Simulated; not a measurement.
# Nudged elastic band run: C₄H₆O

Input:

```yaml
crystal:
  periodic: [false, false, false]
  atoms:
    - { symbol: C, position_ang: [-1.706921, -0.177952, -0.784132] }
    - { symbol: O, position_ang: [-0.345084, 0.027232, -1.107786] }
    - { symbol: C, position_ang: [0.4601, 0.06025, -0.067414] }
    - { symbol: C, position_ang: [0.675039, -0.001491, 1.213877] }
    - { symbol: C, position_ang: [1.87689, 0.224537, 0.298231] }
    - { symbol: H, position_ang: [-2.264603, -0.181331, -1.728616] }
    - { symbol: H, position_ang: [-2.082097, 0.631315, -0.136114] }
    - { symbol: H, position_ang: [-1.847127, -1.142367, -0.268678] }
    - { symbol: H, position_ang: [0.360768, -0.122317, 2.244298] }
    - { symbol: H, position_ang: [2.590945, -0.596651, 0.1131] }
    - { symbol: H, position_ang: [2.347391, 1.221575, 0.243933] }
basis:
  gaussian: { orbitals: def2-SVP }
hamiltonian:
  xc: pbe0
  dispersion: d4
neb:
  order_check: false
  images: 7
  f_tol: 0.05
  max_iterations: 60
  final_atoms:
    - { symbol: C, position_ang: [-2.18125956, -0.47970614, -0.87688388] }
    - { symbol: O, position_ang: [-0.54307979, 0.10975124, -1.02853761] }
    - { symbol: C, position_ang: [0.35265308, 0.18040662, -0.02732607] }
    - { symbol: C, position_ang: [0.58706328, 0.45715764, 1.21053303] }
    - { symbol: C, position_ang: [1.76640453, -0.00411142, 0.34609025] }
    - { symbol: H, position_ang: [-2.62749555, 0.51905625, -0.67448484] }
    - { symbol: H, position_ang: [-2.04779042, -0.90837389, 0.14319967] }
    - { symbol: H, position_ang: [-0.22647361, -0.40874713, -1.7802022] }
    - { symbol: H, position_ang: [0.28826475, 0.76781321, 2.20509424] }
    - { symbol: H, position_ang: [2.17392585, -1.01983885, 0.48152958] }
    - { symbol: H, position_ang: [2.52308843, 0.72939246, 0.02168682] }
  initial_path:
    images:
      - { positions_ang: [[-1.706921, -0.177952, -0.784132], [-0.345084, 0.027232, -1.107786], [0.4601, 0.06025, -0.067414], [0.675039, -0.001491, 1.213877], [1.87689, 0.224537, 0.298231], [-2.264603, -0.181331, -1.728616], [-2.082097, 0.631315, -0.136114], [-1.847127, -1.142367, -0.268678], [0.360768, -0.122317, 2.244298], [2.590945, -0.596651, 0.1131], [2.347391, 1.221575, 0.243933]] }
      - { positions_ang: [[-1.71698389, -0.18231808, -0.72162919], [-0.37277566, 0.00252149, -1.08498909], [0.43976859, 0.05406302, -0.06263948], [0.69282865, 0.02608334, 1.21746977], [1.8540012, 0.20305424, 0.2926782], [-2.31119678, -0.19018456, -1.65212435], [-2.0729114, 0.66244381, -0.1005394], [-1.67244385, -1.13853232, -0.49045179], [0.36216389, -0.05632408, 2.25535127], [2.54137132, -0.6318347, 0.14407308], [2.32147892, 1.19382786, 0.22349998]] }
      - { positions_ang: [[-1.72704678, -0.18668415, -0.65912638], [-0.40046732, -0.02218902, -1.06219217], [0.41943718, 0.04787603, -0.05786496], [0.7106183, 0.05365767, 1.22106254], [1.83111241, 0.18157147, 0.2871254], [-2.35779056, -0.19903812, -1.57563271], [-2.06372579, 0.69357262, -0.0649648], [-1.49776069, -1.13469765, -0.71222559], [0.36355979, 0.00966884, 2.26640454], [2.49179763, -0.6670184, 0.17504616], [2.29556683, 1.16608072, 0.20306697]] }
      - { positions_ang: [[-1.73710966, -0.19105023, -0.59662357], [-0.42815898, -0.04689954, -1.03939526], [0.39910577, 0.04168905, -0.05309044], [0.72840795, 0.08123201, 1.22465532], [1.80822361, 0.16008871, 0.2815726], [-2.40438434, -0.20789169, -1.49914106], [-2.05454019, 0.72470143, -0.02939019], [-1.32307754, -1.13086297, -0.93399938], [0.36495568, 0.07566175, 2.2774578], [2.44222395, -0.70220211, 0.20601924], [2.26965475, 1.13833359, 0.18263395]] }
      - { positions_ang: [[-1.74717255, -0.19541631, -0.53412076], [-0.45585063, -0.07161005, -1.01659835], [0.37877436, 0.03550206, -0.04831592], [0.7461976, 0.10880634, 1.22824809], [1.78533482, 0.13860594, 0.2760198], [-2.45097812, -0.21674525, -1.42264942], [-2.04535459, 0.75583023, 0.00618441], [-1.14839439, -1.12702829, -1.15577318], [0.36635158, 0.14165467, 2.28851107], [2.39265027, -0.73738581, 0.23699232], [2.24374267, 1.11058645, 0.16220094]] }
      - { positions_ang: [[-1.8556943, -0.26648877, -0.61981154], [-0.47765792, -0.02626973, -1.01958316], [0.37224404, 0.0717282, -0.04306845], [0.70641402, 0.19589417, 1.22381932], [1.78060224, 0.1029266, 0.29353741], [-2.49510748, -0.03279487, -1.23560827], [-2.04596354, 0.3397792, 0.04043822], [-0.91791419, -0.947458, -1.31188043], [0.34682987, 0.29819431, 2.26765686], [2.33796916, -0.80799907, 0.29812664], [2.31357911, 1.01528795, 0.12707241]] }
      - { positions_ang: [[-1.96421605, -0.33756123, -0.70550232], [-0.49946521, 0.0190706, -1.02256798], [0.36571372, 0.10795434, -0.03782099], [0.66663044, 0.28298199, 1.21939056], [1.77586967, 0.06724726, 0.31105503], [-2.53923683, 0.1511555, -1.04856713], [-2.0465725, -0.07627183, 0.07469204], [-0.687434, -0.76788771, -1.46798769], [0.32730816, 0.45473394, 2.24680266], [2.28328806, -0.87861233, 0.35926095], [2.38341555, 0.91998945, 0.09194388]] }
      - { positions_ang: [[-2.07273781, -0.40863368, -0.7911931], [-0.5212725, 0.06441092, -1.0255528], [0.3591834, 0.14418048, -0.03257353], [0.62684686, 0.37006982, 1.2149618], [1.7711371, 0.03156792, 0.32857264], [-2.58336619, 0.33510588, -0.86152598], [-2.04718146, -0.49232286, 0.10894586], [-0.4569538, -0.58831742, -1.62409495], [0.30778646, 0.61127357, 2.22594845], [2.22860695, -0.94922559, 0.42039527], [2.45325199, 0.82469095, 0.05681535]] }
      - { positions_ang: [[-2.18125956, -0.47970614, -0.87688388], [-0.54307979, 0.10975124, -1.02853761], [0.35265308, 0.18040662, -0.02732607], [0.58706328, 0.45715764, 1.21053303], [1.76640453, -0.00411142, 0.34609025], [-2.62749555, 0.51905625, -0.67448484], [-2.04779042, -0.90837389, 0.14319967], [-0.22647361, -0.40874713, -1.7802022], [0.28826475, 0.76781321, 2.20509424], [2.17392585, -1.01983885, 0.48152958], [2.52308843, 0.72939246, 0.02168682]] }
```

Run as:

```bash
$ dft run input.yaml --threads 2 --pin off --max-ram 3072MiB --backend cpu --events-out ev --progress --plain --runs-dir out
```

Output, in part (warnings, iteration lines):

```
NEB end point (image 0): max|allowed force component| = 1.643e-2 eV/Å (the criterion of neb.relax_end_points is 1.000e-2)
NEB end point (image 8): max|allowed force component| = 1.310e-2 eV/Å (the criterion of neb.relax_end_points is 1.000e-2)
NEB iter   1: max|band force component| = 2.102e1 eV/Å  barrier→ = 9.9160 eV  barrier← = 5.5861 eV  Δτ_max = 0.2000 Å  (240 SCF iters)
NEB iter   2: max|band force component| = 3.481e0 eV/Å  barrier→ = 4.9693 eV  barrier← = 0.6394 eV  Δτ_max = 0.2000 Å  (208 SCF iters)
NEB iter   3: max|band force component| = 3.310e0 eV/Å  barrier→ = 4.6220 eV  barrier← = 0.2921 eV  Δτ_max = 0.2000 Å  (208 SCF iters)
NEB iter   4: max|band force component| = 2.792e0 eV/Å  barrier→ = 4.4303 eV  barrier← = 0.1004 eV  Δτ_max = 0.2000 Å  (212 SCF iters)
NEB iter   5: max|band force component| = 2.325e0 eV/Å  barrier→ = 4.3594 eV  barrier← = 0.0295 eV  Δτ_max = 0.2000 Å  (209 SCF iters)
NEB iter   6: max|band force component| = 1.894e0 eV/Å  barrier→ = 4.3524 eV  barrier← = 0.0225 eV  Δτ_max = 0.2000 Å  (207 SCF iters)
NEB iter   7: max|band force component| = 9.265e-1 eV/Å  barrier→ = 4.3470 eV  barrier← = 0.0171 eV  Δτ_max = 0.1720 Å  (206 SCF iters)
NEB iter   8: max|band force component| = 7.135e-1 eV/Å  barrier→ = 4.4040 eV  barrier← = 0.0741 eV  Δτ_max = 0.1975 Å  (209 SCF iters)
NEB iter   9: max|band force component| = 3.459e-1 eV/Å  barrier→ = 4.3457 eV  barrier← = 0.0158 eV  CI = image 7  Δτ_max = 0.2000 Å  (203 SCF iters)
NEB iter  10: max|band force component| = 1.300e0 eV/Å  barrier→ = 4.3851 eV  barrier← = 0.0552 eV  CI = image 7  Δτ_max = 0.1003 Å  (205 SCF iters)
NEB iter  11: max|band force component| = 9.671e-1 eV/Å  barrier→ = 4.4161 eV  barrier← = 0.0862 eV  CI = image 7  Δτ_max = 0.1003 Å  (202 SCF iters)
NEB iter  12: max|band force component| = 4.781e-1 eV/Å  barrier→ = 4.4383 eV  barrier← = 0.1084 eV  CI = image 7  Δτ_max = 0.1259 Å  (200 SCF iters)
NEB iter  13: max|band force component| = 9.610e-1 eV/Å  barrier→ = 4.4370 eV  barrier← = 0.1071 eV  CI = image 7  Δτ_max = 0.0633 Å  (206 SCF iters)
NEB iter  14: max|band force component| = 2.274e-1 eV/Å  barrier→ = 4.4276 eV  barrier← = 0.0977 eV  CI = image 7  Δτ_max = 0.0849 Å  (200 SCF iters)
NEB iter  15: max|band force component| = 2.341e-1 eV/Å  barrier→ = 4.4217 eV  barrier← = 0.0918 eV  CI = image 7  Δτ_max = 0.0423 Å  (202 SCF iters)
NEB iter  16: max|band force component| = 2.120e-1 eV/Å  barrier→ = 4.4152 eV  barrier← = 0.0853 eV  CI = image 7  Δτ_max = 0.0423 Å  (193 SCF iters)
NEB iter  17: max|band force component| = 1.859e-1 eV/Å  barrier→ = 4.4114 eV  barrier← = 0.0815 eV  CI = image 7  Δτ_max = 0.0846 Å  (191 SCF iters)
NEB iter  18: max|band force component| = 1.683e-1 eV/Å  barrier→ = 4.4038 eV  barrier← = 0.0739 eV  CI = image 7  Δτ_max = 0.0851 Å  (207 SCF iters)
NEB iter  19: max|band force component| = 1.022e-1 eV/Å  barrier→ = 4.3983 eV  barrier← = 0.0684 eV  CI = image 7  Δτ_max = 0.0847 Å  (202 SCF iters)
NEB iter  20: max|band force component| = 1.151e-1 eV/Å  barrier→ = 4.3916 eV  barrier← = 0.0617 eV  CI = image 7  Δτ_max = 0.0849 Å  (207 SCF iters)
NEB iter  21: max|band force component| = 1.870e-1 eV/Å  barrier→ = 4.3870 eV  barrier← = 0.0571 eV  CI = image 7  Δτ_max = 0.0425 Å  (206 SCF iters)
NEB iter  22: max|band force component| = 3.664e-1 eV/Å  barrier→ = 4.3844 eV  barrier← = 0.0544 eV  CI = image 7  Δτ_max = 0.0212 Å  (201 SCF iters)
NEB iter  23: max|band force component| = 8.409e-2 eV/Å  barrier→ = 4.3832 eV  barrier← = 0.0533 eV  CI = image 7  Δτ_max = 0.0425 Å  (199 SCF iters)
NEB iter  24: max|band force component| = 1.136e-1 eV/Å  barrier→ = 4.3812 eV  barrier← = 0.0513 eV  CI = image 7  Δτ_max = 0.0424 Å  (202 SCF iters)
NEB iter  25: max|band force component| = 1.008e-1 eV/Å  barrier→ = 4.3788 eV  barrier← = 0.0489 eV  CI = image 7  Δτ_max = 0.0850 Å  (203 SCF iters)
NEB iter  26: max|band force component| = 1.487e-1 eV/Å  barrier→ = 4.3756 eV  barrier← = 0.0457 eV  CI = image 7  Δτ_max = 0.0424 Å  (210 SCF iters)
NEB iter  27: max|band force component| = 9.379e-2 eV/Å  barrier→ = 4.3735 eV  barrier← = 0.0436 eV  CI = image 7  Δτ_max = 0.0849 Å  (199 SCF iters)
NEB iter  28: max|band force component| = 1.250e-1 eV/Å  barrier→ = 4.3723 eV  barrier← = 0.0424 eV  CI = image 7  Δτ_max = 0.0425 Å  (198 SCF iters)
NEB iter  29: max|band force component| = 1.673e-1 eV/Å  barrier→ = 4.3714 eV  barrier← = 0.0414 eV  CI = image 7  Δτ_max = 0.0212 Å  (197 SCF iters)
NEB iter  30: max|band force component| = 2.136e-1 eV/Å  barrier→ = 4.3716 eV  barrier← = 0.0417 eV  CI = image 7  Δτ_max = 0.0212 Å  (194 SCF iters)
NEB iter  31: max|band force component| = 1.956e-1 eV/Å  barrier→ = 4.3718 eV  barrier← = 0.0419 eV  CI = image 7  Δτ_max = 0.0424 Å  (191 SCF iters)
NEB iter  32: max|band force component| = 1.011e-1 eV/Å  barrier→ = 4.3712 eV  barrier← = 0.0413 eV  CI = image 7  Δτ_max = 0.0850 Å  (190 SCF iters)
NEB iter  33: max|band force component| = 1.322e-1 eV/Å  barrier→ = 4.3709 eV  barrier← = 0.0410 eV  CI = image 7  Δτ_max = 0.0848 Å  (196 SCF iters)
NEB iter  34: max|band force component| = 1.529e-1 eV/Å  barrier→ = 4.3709 eV  barrier← = 0.0410 eV  CI = image 7  Δτ_max = 0.1696 Å  (204 SCF iters)
NEB iter  35: max|band force component| = 2.833e-1 eV/Å  barrier→ = 4.3708 eV  barrier← = 0.0409 eV  CI = image 7  Δτ_max = 0.0849 Å  (198 SCF iters)
NEB iter  36: max|band force component| = 5.424e-1 eV/Å  barrier→ = 4.3708 eV  barrier← = 0.0409 eV  CI = image 7  Δτ_max = 0.0425 Å  (198 SCF iters)
NEB iter  37: max|band force component| = 3.057e-1 eV/Å  barrier→ = 4.3708 eV  barrier← = 0.0409 eV  CI = image 7  Δτ_max = 0.0848 Å  (199 SCF iters)
NEB iter  38: max|band force component| = 2.616e-1 eV/Å  barrier→ = 4.3708 eV  barrier← = 0.0409 eV  CI = image 7  Δτ_max = 0.1682 Å  (199 SCF iters)
NEB iter  39: max|band force component| = 2.089e-1 eV/Å  barrier→ = 4.3708 eV  barrier← = 0.0409 eV  CI = image 7  Δτ_max = 0.1695 Å  (192 SCF iters)
NEB iter  40: max|band force component| = 1.183e-1 eV/Å  barrier→ = 4.3708 eV  barrier← = 0.0409 eV  CI = image 7  Δτ_max = 0.1314 Å  (187 SCF iters)
NEB iter  41: max|band force component| = 1.060e-1 eV/Å  barrier→ = 4.3708 eV  barrier← = 0.0409 eV  CI = image 7  Δτ_max = 0.1693 Å  (193 SCF iters)
NEB iter  42: max|band force component| = 2.893e-1 eV/Å  barrier→ = 4.3708 eV  barrier← = 0.0409 eV  CI = image 7  Δτ_max = 0.0847 Å  (190 SCF iters)
NEB iter  43: max|band force component| = 3.261e-1 eV/Å  barrier→ = 4.3708 eV  barrier← = 0.0409 eV  CI = image 7  Δτ_max = 0.0846 Å  (185 SCF iters)
NEB iter  44: max|band force component| = 6.650e-1 eV/Å  barrier→ = 4.3708 eV  barrier← = 0.0409 eV  CI = image 7  Δτ_max = 0.1697 Å  (164 SCF iters)
NEB iter  45: max|band force component| = 1.212e0 eV/Å  barrier→ = 4.3708 eV  barrier← = 0.0409 eV  CI = image 7  Δτ_max = 0.2000 Å  (187 SCF iters)
NEB iter  46: max|band force component| = 1.454e0 eV/Å  barrier→ = 4.3708 eV  barrier← = 0.0409 eV  CI = image 7  Δτ_max = 0.1993 Å  (191 SCF iters)
NEB iter  47: max|band force component| = 1.893e0 eV/Å  barrier→ = 4.3708 eV  barrier← = 0.0409 eV  CI = image 7  Δτ_max = 0.1964 Å  (194 SCF iters)
NEB iter  48: max|band force component| = 2.417e0 eV/Å  barrier→ = 4.3708 eV  barrier← = 0.0409 eV  CI = image 7  Δτ_max = 0.2000 Å  (194 SCF iters)
NEB iter  49: max|band force component| = 1.846e0 eV/Å  barrier→ = 4.3708 eV  barrier← = 0.0409 eV  CI = image 7  Δτ_max = 0.1964 Å  (178 SCF iters)
NEB iter  50: max|band force component| = 2.176e0 eV/Å  barrier→ = 4.3708 eV  barrier← = 0.0409 eV  CI = image 7  Δτ_max = 0.1993 Å  (189 SCF iters)
NEB iter  51: max|band force component| = 2.806e0 eV/Å  barrier→ = 4.3708 eV  barrier← = 0.0409 eV  CI = image 7  Δτ_max = 0.1999 Å  (190 SCF iters)
NEB iter  52: max|band force component| = 2.965e0 eV/Å  barrier→ = 4.3708 eV  barrier← = 0.0409 eV  CI = image 7  Δτ_max = 0.1989 Å  (187 SCF iters)
NEB iter  53: max|band force component| = 2.742e0 eV/Å  barrier→ = 4.3708 eV  barrier← = 0.0409 eV  CI = image 7  Δτ_max = 0.1997 Å  (188 SCF iters)
NEB iter  54: max|band force component| = 3.426e0 eV/Å  barrier→ = 4.3708 eV  barrier← = 0.0409 eV  CI = image 7  Δτ_max = 0.2000 Å  (182 SCF iters)
NEB iter  55: max|band force component| = 3.241e0 eV/Å  barrier→ = 4.3708 eV  barrier← = 0.0409 eV  CI = image 7  Δτ_max = 0.1400 Å  (190 SCF iters)
NEB iter  56: max|band force component| = 2.832e0 eV/Å  barrier→ = 4.3708 eV  barrier← = 0.0409 eV  CI = image 7  Δτ_max = 0.1984 Å  (188 SCF iters)
NEB iter  57: max|band force component| = 1.695e0 eV/Å  barrier→ = 4.3708 eV  barrier← = 0.0409 eV  CI = image 7  Δτ_max = 0.1999 Å  (187 SCF iters)
NEB iter  58: max|band force component| = 5.438e-1 eV/Å  barrier→ = 4.3708 eV  barrier← = 0.0409 eV  CI = image 7  Δτ_max = 0.2000 Å  (189 SCF iters)
NEB iter  59: max|band force component| = 4.205e-1 eV/Å  barrier→ = 4.3708 eV  barrier← = 0.0409 eV  CI = image 7  Δτ_max = 0.1976 Å  (191 SCF iters)
NEB iter  60: max|band force component| = 3.801e-1 eV/Å  barrier→ = 4.3708 eV  barrier← = 0.0409 eV  CI = image 7  Δτ_max = 0.1997 Å  (187 SCF iters)
Error: NEB band did not converge after 60 iterations: max|band force component| = 3.80e-1 eV/Å (threshold 5.0e-2); raise `neb.max_iterations` in a new run, which can start from the last band evaluated (`neb.initial_path`, with `crystal.atoms` and `neb.final_atoms` set to its first and last images), …
```

The run ended unconverged. The band didn't meet its force threshold, so its energies are provisional: the largest band force was still 0.38 eV/Å, and over the last iterations the top stayed at 4.37 eV. The orbitals stay closed-shell, which can raise the energy where a bond breaks towards radicals; this wasn't checked here.

Final band (atoms are numbered from 1 in the order of the input):

```json
{"image": "0", "path coordinate (Å)": "0.00", "energy (eV)": "0.00", "C1–H8 (Å)": "1.10", "O2–H8 (Å)": "2.08"}
{"image": "1", "path coordinate (Å)": "1.33", "energy (eV)": "0.06", "C1–H8 (Å)": "1.10", "O2–H8 (Å)": "2.07"}
{"image": "2", "path coordinate (Å)": "2.66", "energy (eV)": "0.02", "C1–H8 (Å)": "1.10", "O2–H8 (Å)": "2.04"}
{"image": "3", "path coordinate (Å)": "3.98", "energy (eV)": "0.22", "C1–H8 (Å)": "1.10", "O2–H8 (Å)": "2.06"}
{"image": "4", "path coordinate (Å)": "5.27", "energy (eV)": "0.36", "C1–H8 (Å)": "1.10", "O2–H8 (Å)": "2.04"}
{"image": "5", "path coordinate (Å)": "6.58", "energy (eV)": "0.31", "C1–H8 (Å)": "1.10", "O2–H8 (Å)": "2.09"}
{"image": "6", "path coordinate (Å)": "7.89", "energy (eV)": "0.36", "C1–H8 (Å)": "1.10", "O2–H8 (Å)": "1.98"}
{"image": "7", "path coordinate (Å)": "9.20", "energy (eV)": "4.37", "C1–H8 (Å)": "1.85", "O2–H8 (Å)": "0.98"}
{"image": "8", "path coordinate (Å)": "10.57", "energy (eV)": "4.33", "C1–H8 (Å)": "2.15", "O2–H8 (Å)": "0.97"}
```

Time of the run: 11 min on 2 threads of Arm Neoverse V2, on a shared host, peak memory 0.2 GiB.
